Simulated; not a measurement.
## Worked example: correlation energy of Si$_{3}$, singlet

Geometry: a PBE0/def2-TZVP stationary point for this spin, not checked as a minimum.

```xyz
3

Si    0.0000   -0.5601    1.3738
Si    0.0000    1.1202    0.0000
Si    0.0000   -0.5601   -1.3738
```

Basis cc-pVDZ. Correlated methods freeze the noble-gas cores, which leaves 12 electrons in 39 orbitals. R marks a restricted (for open shells ROHF) determinant.

Full CI isn't at hand for all of this; RCCSDTQ serves as the reference, and is uncertain by about the last step of the cluster series.

Runs differ by some tens of microhartree through their thresholds, so steps under 0.03 kcal/mol mean nothing.

```csv
level,total energy (hartree)
RHF,-866.666499
RMP2,-866.924141
RCCSD,-866.950655
RCCSD(T),-866.972199
RCCSDT,-866.973271
RCCSDT(Q),-866.976153
RCCSDTQ,-866.975894
```

What is the correlation energy at RCCSDTQ, and what share of it do RMP2 and RCCSD(T) recover?

E(corr) = -866.975894 − (-866.666499) = -0.309395 hartree = -8.419 eV. RMP2: -0.257642 / -0.309395 = 83.27 %. RCCSD(T): -0.305700 / -0.309395 = 98.81 %.

By how many kcal/mol does RCCSD(T) miss RCCSDTQ (1 hartree = 627.509 kcal/mol), and which steps make up the rest?

-866.972199 − (-866.975894) = 0.003695 hartree = 2.32 kcal/mol. Steps: RCCSDT − RCCSD(T) = -0.67, RCCSDT(Q) − RCCSDT = -1.81, RCCSDTQ − RCCSDT(Q) = 0.16 kcal/mol. Differences between like states or geometries often cancel part of this.

Time and hardware: 53 timed runs behind this (inputs of 3 atoms) took 1.2 to 83 s of wall time each (median 15 s), on 1 to 2 threads of AMD EPYC 7R13, plus one NVIDIA H100 GPU for 13 of the runs. For example: PBE0/cc-pVDZ (4 runs), 1.2 to 7 s each on one thread; CCSDTQ/cc-pVDZ, 51 s on one NVIDIA H100 GPU, with 2 threads. Each time covers all that its run computed. The hosts and some GPUs were shared with other jobs. The program was a development build.
